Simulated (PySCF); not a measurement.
A molecule or molecular ion in a singlet state has these computed properties:

| Property | Result |
|---|---|
| highest occupied level (PBE/def2-TZVPD, PySCF; gas phase, geometry r2SCAN-D4/def2-TZVP) | -13.21 eV |
| orbital gap (PBE/def2-TZVPD, PySCF; gas phase, geometry r2SCAN-D4/def2-TZVP) | 3.07 eV |
| orbital gap (M06-2X/def2-TZVPD, PySCF; gas phase, geometry r2SCAN-D4/def2-TZVP) | 7.16 eV |
| mean static polarisability (r2SCAN/def2-TZVPD, PySCF; gas phase, geometry r2SCAN-D4/def2-TZVP) | 33.1 bohr³ |
| orbital gap (r2SCAN/def2-TZVPD, PySCF; gas phase, geometry r2SCAN-D4/def2-TZVP) | 3.44 eV |
| highest occupied level (M06-2X/def2-TZVPD, PySCF; gas phase, geometry r2SCAN-D4/def2-TZVP) | -15.44 eV |
| mean static polarisability (PBE/def2-TZVPD, PySCF; gas phase, geometry r2SCAN-D4/def2-TZVP) | 33.4 bohr³ |
| mean static polarisability (M06-2X/def2-TZVPD, PySCF; gas phase, geometry r2SCAN-D4/def2-TZVP) | 32.3 bohr³ |
| highest occupied level (r2SCAN/def2-TZVPD, PySCF; gas phase, geometry r2SCAN-D4/def2-TZVP) | -13.43 eV |

**Question.** Identify it.
A. CH2Cl⁺ cation (SMILES [CH2+]Cl)
B. CH4O (SMILES CO)
C. CH3Si⁺ cation (SMILES C[Si+])
D. CHCl (SMILES [CH]Cl)

**Answer.** C, the CH3Si⁺ cation (SMILES C[Si+]). The others differ: the CH2Cl⁺ cation (SMILES [CH2+]Cl) has mean static polarisability 21.5 bohr³ (PBE/def2-TZVPD, PySCF; gas phase, geometry B3LYP-D3(BJ)/def2-TZVP) and mean static polarisability 21.6 bohr³ (M06-2X/def2-TZVPD, PySCF; gas phase, geometry PBE-D3(BJ)/def2-TZVP); CHCl (SMILES [CH]Cl) has highest occupied level -5.92 eV (r2SCAN/def2-TZVPD, PySCF; gas phase, geometry ωB97X-D3(BJ)/def2-TZVPD) and orbital gap 1.70 eV (r2SCAN/def2-TZVPD, PySCF; gas phase, geometry ωB97X-D3(BJ)/def2-TZVPD); CH4O (SMILES CO) has orbital gap 6.99 eV (r2SCAN/def2-TZVPD, PySCF; gas phase, geometry ωB97X-D3(BJ)/def2-TZVP) and highest occupied level -6.62 eV (r2SCAN/def2-TZVPD, PySCF; gas phase, geometry ωB97X-D3(BJ)/def2-TZVP).
